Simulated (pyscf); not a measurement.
This saddle point was located with ωB97X-D3(BJ)/def2-SVP in PySCF.

```xyz
7

S     -1.2951    -1.0836     0.8346
H      0.0902    -0.4052     0.1271
H     -1.7145    -2.0113     1.7392
C     -1.1854     0.7476    -0.8905
C      0.0469     0.5527    -0.7740
H     -2.2146     1.0098    -1.0812
H      1.0092     0.8958    -1.1498
```

Surface: singlet, charge 0. Lowest wavenumbers (cm⁻¹): 1361i, 115, 315, 466, 597.

Which two sides does it connect, and which bonds change?

H₂S + acetylene (HC≡CH) ⇌ H₂C=CH–SH, an addition across a multiple bond or ene-type step read from left to right: H–S broken and C–S, C–H formed. At CCSD(T)/def2-TZVPP + ΔMP2(QZVPP) it lies +54.8 kcal/mol from the left side and +89.7 kcal/mol from the right (each side as separated species at their lowest minima found). One saddle was located; it need not be the lowest between these sides. The CCSD(T) − MP2 part came from the unnamed code, without density fitting, on the same reference.
